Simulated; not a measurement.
Program: an electronic-structure code.

Input:

```yaml
crystal:
  periodic: [false, false, false]
  atoms:
    - { symbol: Al, position_ang: [0.043801, 0.060656, 0.089864] }
    - { symbol: H, position_ang: [-0.060451, 0.640398, 1.600357] }
    - { symbol: H, position_ang: [1.422256, 0.261564, -0.717722] }
    - { symbol: H, position_ang: [-1.334028, -0.098846, -0.749508] }
    - { symbol: O, position_ang: [0.150884, -1.955093, 0.65862] }
    - { symbol: H, position_ang: [-0.651244, -2.417243, 0.336934] }
    - { symbol: H, position_ang: [0.100081, -2.016536, 1.635454] }
basis:
  gaussian: { orbitals: cc-pVDZ }
hamiltonian:
  xc: pbe
neb:
  order_check: false
  images: 5
  f_tol: 0.03
  max_iterations: 8
  optimiser: lbfgs
  climbing: immediate
  final_atoms:
    - { symbol: Al, position_ang: [0.043801, 0.060656, 0.089864] }
    - { symbol: H, position_ang: [-0.060451, 0.640398, 1.600357] }
    - { symbol: H, position_ang: [1.422256, 0.261564, -0.717722] }
    - { symbol: H, position_ang: [-1.334028, -0.098846, -0.749508] }
    - { symbol: O, position_ang: [0.150884, -1.955093, 0.65862] }
    - { symbol: H, position_ang: [-0.651244, -2.417243, 0.336934] }
    - { symbol: H, position_ang: [0.100081, -2.016536, 1.635454] }
  initial_path: idpp
```

Run as:

```bash
$ dft run input.yaml --threads 1 --pin off --max-ram 2048MiB --backend cpu --events-out ev --progress --plain --runs-dir out
```

Problem. Does this input run?

Solution. The input was rejected before any iteration.

```
Error: invalid value for `neb.final_atoms`: is identical to crystal.atoms — the two endpoints must differ for a path to exist
```

The PBE/cc-pVDZ path search behind this (7 atoms in its input) lasted 0.02 s of wall time on one thread of Arm Neoverse V2. The host was shared, and the program was a development build.
